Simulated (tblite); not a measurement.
Compound: C₂H₂F₃O (doublet state).
Atom-mapped SMILES: `[CH2:1][O:2][C:3]([F:4])([F:5])[F:6]` (hydrogens: H7, H8 on C1)

Computed with GFN2-xTB (tblite), gas phase: L-BFGS steps from a force-field or distance-geometry start until the largest atomic force falls under 0.01 eV/Å.

Step 17: E = -639.3356 eV
```
atom  x, y, z in Å  |  force x, y, z in eV/Å
C1      1.3493   -0.1652   -0.0101   -0.036   0.005  -0.001
O2      0.2046   -0.0541    0.7591   -0.011  -0.009  -0.027
C3     -0.9340    0.1712    0.1136    0.061   0.007  -0.091
F4     -1.1328   -0.6561   -0.9243   -0.039  -0.060   0.035
F5     -1.9592    0.0288    0.9401    0.063  -0.002   0.008
F6     -1.0137    1.4081   -0.4071    0.033   0.016   0.046
H7      2.2326   -0.3518    0.5622   -0.060   0.013   0.046
H8      1.2622   -0.3715   -1.0581   -0.011   0.029  -0.016
```

Step 18: E = -639.3364 eV
```
atom  x, y, z in Å  |  force x, y, z in eV/Å
C1      1.3474   -0.1649   -0.0097   -0.032   0.008  -0.003
O2      0.2028   -0.0620    0.7598   -0.002  -0.005   0.017
C3     -0.9335    0.1698    0.1133    0.045  -0.018  -0.049
F4     -1.1358   -0.6601   -0.9205   -0.047  -0.059  -0.015
F5     -1.9612    0.0314    0.9389    0.088   0.037  -0.010
F6     -1.0012    1.4062   -0.4090   -0.002   0.006   0.045
H7      2.2322   -0.3472    0.5612   -0.053   0.007   0.044
H8      1.2584   -0.3638   -1.0586    0.003   0.024  -0.029
```

Step 19: E = -639.3371 eV
```
atom  x, y, z in Å  |  force x, y, z in eV/Å
C1      1.3453   -0.1638   -0.0094   -0.014   0.006  -0.008
O2      0.2011   -0.0694    0.7607    0.009  -0.004   0.036
C3     -0.9322    0.1681    0.1121    0.014  -0.037   0.005
F4     -1.1394   -0.6649   -0.9175   -0.042  -0.039  -0.050
F5     -1.9613    0.0344    0.9376    0.085   0.060  -0.015
F6     -0.9900    1.4047   -0.4099   -0.024  -0.011   0.026
H7      2.2306   -0.3431    0.5611   -0.042   0.001   0.038
H8      1.2550   -0.3566   -1.0593    0.014   0.022  -0.032
```

Task: Estimate the geometry and energy of step 20. (The exact step hangs on the optimiser's Hessian estimate; all steps are aligned on step 19, rigid shifts and turns removed.)

Result: E = -639.3377 eV, largest force 0.081 eV/Å
```
atom  x, y, z in Å  |  force x, y, z in eV/Å
C1      1.3431   -0.1621   -0.0091    0.009   0.000  -0.013
O2      0.1997   -0.0765    0.7621    0.016  -0.008   0.022
C3     -0.9306    0.1658    0.1110   -0.015  -0.039   0.040
F4     -1.1434   -0.6698   -0.9157   -0.025  -0.009  -0.055
F5     -1.9602    0.0386    0.9363    0.053   0.061  -0.001
F6     -0.9804    1.4028   -0.4102   -0.031  -0.026  -0.001
H7      2.2287   -0.3396    0.5612   -0.027  -0.003   0.031
H8      1.2522   -0.3498   -1.0601    0.021   0.023  -0.023
```

The energy changes by -0.0006 eV. The first-order estimate −F·Δx gives -0.0008 eV and the mean of the old and new forces, exact on a quadratic surface, -0.0006 eV. The step makes an angle of 73° with the force vector and moves no atom by more than 0.010 Å.

The cost below is that of the whole relaxation. Hardware: one thread, Intel Xeon 6975P-C (x86_64), no GPU (shared host). Cost: 0.1 s wall.
